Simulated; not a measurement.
in.yaml

```yaml
crystal:
  periodic: [false, false, false]
  atoms:
    - {symbol: O, position_ang: [0.000000, 0.000000, 0.000000]}
    - {symbol: C, position_ang: [0.000000, 0.000000, 1.308000]}
basis:
  gaussian: {orbitals: def2-SVP, fitting: {mean_field: def2-universal-jkfit}}
total_charge: 1
magnetization: {spin_polarized: false, initial_magnetization: 5}
correlation: {active_space: {window: {electrons: 5, orbitals: 6}}}
accuracy: high
output: {forces: true}
```

```sh
$ dft run in.yaml --threads 1 --pin off --events-out ev --progress --plain --max-ram 2393MiB
```

Log:

```
152 factors; integrals over basis functions are off by at most 1.1e-1 eV
mean field evaluation 1: about -3043.0730 eV, gradient 1.4e1 eV
mean field evaluation 2: about -3044.6151 eV, gradient 7.2e0 eV
mean field evaluation 4: about -3044.8277 eV, gradient 3.3e-1 eV
mean field -3044.82825312 eV, -111.8953744436 hartree, gradient 1.0e-8 eV, S^2 8.750000; 0 other end points of the search recorded, 0 dependent functions left out
reference -3044.82825312 eV, -111.8953744436 hartree; 9, 4 occupied and 19, 24 virtual orbitals, 152 factors
state -3044.82825312 eV, -111.8953744436 hartree
the calculation of the forces begins
Total energy: -3044.82825312 eV, -111.8953744436 hartree
Atom 0 at     0.000000     0.000000     0.000000 Å, force     0.000000    -0.000000   -11.780738 eV/Å
Atom 1 at     0.000000     0.000000     1.308000 Å, force    -0.000000     0.000000    11.780738 eV/Å
Dipole moment:    -0.000000    -0.000000     0.004207 e Å
```

Natural occupations: 1.0000 1.0000 1.0000 1.0000 1.0000 0.0000.

Forces (eV/Å):
```
O     0.000   0.000 -11.781
C     0.000   0.000  11.781
```

Ran on 1 thread of Intel Xeon Platinum 8375C, shared host: 0.18 s wall, 0.09 GiB peak host memory.
